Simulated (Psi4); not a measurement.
**BNH4S (SMILES NBS) at SCAN/def2-SVP (density fitting with cc-pvdz-jkfit, sweep point 2)**

Aim: the vertical singlet–triplet gap of BNH4S at SCAN/def2-SVP (density fitting with cc-pvdz-jkfit, sweep point 2), from 2 runs. 

The results are computed with Psi4 1.11.

4 further runs of the same task are left out: 4 that didn't finish.

## Step 1: The molecule

BNH4S: 7 atoms, total charge 0, spin state singlet. As SMILES, `NBS`. The shape is that of a PBE0-D4/def2-TZVP optimisation. This is one conformer, not always the lowest.

Bond lengths: N1–B2 1.391 Å, B2–S3 1.816 Å, N1–H4 1.006 Å, N1–H5 1.004 Å, B2–H6 1.194 Å, S3–H7 1.339 Å. Angles: N1–B2–S3 120.0°, N1–B2–H6 119.9°, S3–B2–H6 120.1°, B2–N1–H4 124.2°, B2–N1–H5 121.9°, B2–S3–H7 96.3°, H4–N1–H5 113.8°.

## Step 2: A single-point energy at SCAN/def2-SVP (density fitting with cc-pvdz-jkfit, sweep point 2)

The input, job.inp:

```
memory 1600 MB

molecule molecule1 {
  0 1
  N     -0.919200     0.393200    -0.612100
  B      0.157000     0.144300     0.234100
  S      1.088800    -1.407600     0.086000
  H     -1.235600    -0.240300    -1.326500
  H     -1.454400     1.241200    -0.555600
  H      0.466100     0.952200     1.056600
  H      1.958600    -1.151000     1.071800
  units angstrom
  symmetry c1
}

set basis def2-SVP
set puream true
set scf_type df
set dft_radial_points 99
set dft_spherical_points 590
set df_basis_scf cc-pvdz-jkfit

energy("scan")
```

Run with:

```sh
$ psi4 job.inp job.out -n 1
```

job.out:

```text
[...]
  Running in c1 symmetry.
[...]
  Nuclear repulsion =   89.580008286477721
[...]
  Multiplicity = 1
[...]
  Nalpha       = 16
  Nbeta        = 16
[...]
    Number of basis functions: 66
[...]
   @DF-RKS iter   1:  -479.77433557767091   -1.03862e-01   1.19206e-02 DIIS/ADIIS
[...]
   @DF-RKS iter   9:  -480.07585434048002   -3.39920e-08   3.69327e-07 DIIS
[...]
    Orbital Energies [Eh]
    ---------------------
    Doubly Occupied:
       1A    -88.490971     2A    -14.168466     3A     -7.844476
       4A     -6.643463     5A     -5.794902     6A     -5.790533
       7A     -5.787172     8A     -0.828986     9A     -0.686627
      10A     -0.487094    11A     -0.483590    12A     -0.371241
      13A     -0.363091    14A     -0.289583    15A     -0.276717
      16A     -0.222157
[...]
  @DF-RKS Final Energy:  -480.07585434048002
   => Energetics <=
    Nuclear Repulsion Energy =             89.5800082864777210
    One-Electron Energy =                -837.8103789039722642
    Two-Electron Energy =                 306.3318116486973963
    DFT Exchange-Correlation Energy =     -38.1772953716828241
    Empirical Dispersion Energy =           0.0000000000000000
    VV10 Nonlocal Energy =                  0.0000000000000000
    Total Energy =                       -480.0758543404800207
[...]
 Multipole Moments:
 ------------------------------------------------------------------------------------
     Multipole            Electronic (a.u.)      Nuclear  (a.u.)        Total (a.u.)
 ------------------------------------------------------------------------------------
 L = 1.  Multiply by 2.5417464519 to convert [e a0] to [Debye]
 Dipole X            :          0.9450398           -1.4484414           -0.5034016
 Dipole Y            :         -1.8487969            2.2905783            0.4417814
 Dipole Z            :         -0.3314073            0.1501570           -0.1812503
 Magnitude           :                                                    0.6938556
[...]
```

Run time: 13 s. Hardware: 1 thread of Intel Xeon 6975P-C (Granite Rapids), shared host; peak memory 1 GiB.

## Step 3: The triplet

The input, job.in:

```
memory 1600 mb

molecule {
  0 3
  N     -0.919200     0.393200    -0.612100
  B      0.157000     0.144300     0.234100
  S      1.088800    -1.407600     0.086000
  H     -1.235600    -0.240300    -1.326500
  H     -1.454400     1.241200    -0.555600
  H      0.466100     0.952200     1.056600
  H      1.958600    -1.151000     1.071800
  units angstrom
  symmetry c1
}

set {
  basis                def2-SVP
  reference            uks
  puream               true
  scf_type             df
  dft_radial_points    99
  dft_spherical_points 590
  df_basis_scf         cc-pvdz-jkfit
  maxiter              150
}

energy('scan')
print_variables()
```

Run with:

```sh
$ psi4 job.in job.out -n 1
```

job.out:

```text
[...]
  Running in c1 symmetry.
[...]
  Nuclear repulsion =   89.580008286477721
[...]
  Multiplicity = 3
[...]
  Nalpha       = 17
  Nbeta        = 15
[...]
    Number of basis functions: 66
[...]
   @DF-UKS iter   1:  -479.43651323294864    2.33960e-01   1.33359e-02 ADIIS/DIIS
[...]
   @DF-UKS iter  14:  -479.87246689799980   -3.79401e-09   2.18741e-07 DIIS
[...]
   @S^2 Observed:                2.009230361E+00
[...]
    Orbital Energies [Eh]
    ---------------------
    Alpha Occupied:
       1A    -88.542895     2A    -14.212869     3A     -7.892965
       4A     -6.579137     5A     -5.843418     6A     -5.841737
       7A     -5.836308     8A     -0.866462     9A     -0.724256
      10A     -0.511280    11A     -0.500212    12A     -0.398022
      13A     -0.357951    14A     -0.341449    15A     -0.283708
      16A     -0.269234    17A     -0.027956
    Alpha Virtual:
      18A      0.005110    19A      0.061326    20A      0.095512
      21A      0.126837    22A      0.181242    23A      0.212651
      24A      0.244877    25A      0.299263    26A      0.311640
[...]
  @DF-UKS Final Energy:  -479.87246689799980
   => Energetics <=
    Nuclear Repulsion Energy =             89.5800082864777210
    One-Electron Energy =                -836.9743007194309712
    Two-Electron Energy =                 305.6764751214084868
    DFT Exchange-Correlation Energy =     -38.1546495864549797
    Empirical Dispersion Energy =           0.0000000000000000
    VV10 Nonlocal Energy =                  0.0000000000000000
    Total Energy =                       -479.8724668979998000
[...]
 Multipole Moments:
 ------------------------------------------------------------------------------------
     Multipole            Electronic (a.u.)      Nuclear  (a.u.)        Total (a.u.)
 ------------------------------------------------------------------------------------
 L = 1.  Multiply by 2.5417464519 to convert [e a0] to [Debye]
 Dipole X            :          0.9073083           -1.4484414           -0.5411331
 Dipole Y            :         -2.5265611            2.2905783           -0.2359828
 Dipole Z            :         -0.8135491            0.1501570           -0.6633921
 Magnitude           :                                                    0.8880326
[...]
```

It took 26 s on 1 thread of Intel Xeon 6975P-C (Granite Rapids), shared host; peak memory 1 GiB.

## Step 4: Summary of results

At SCAN/def2-SVP (density fitting with cc-pvdz-jkfit, sweep point 2):

| quantity | value |
| --- | --- |
| singlet: total energy | -480.07585 Eh |
| singlet: dipole moment | 1.76 D |
| singlet: HOMO energy | -6.05 eV |
| singlet: LUMO energy | 0.18 eV |
| singlet: HOMO–LUMO gap | 6.22 eV |
| triplet: total energy | -479.87247 Eh |
| triplet: dipole moment | 2.26 D |
| triplet: HOMO energy (highest over α and β) | -0.76 eV |
| triplet: ⟨S²⟩ | 2.009 |
| vertical energy of the triplet above the singlet | 5.534 eV |

In words: At this shape the triplet lies 5.53 eV (534 kJ/mol) above the singlet.
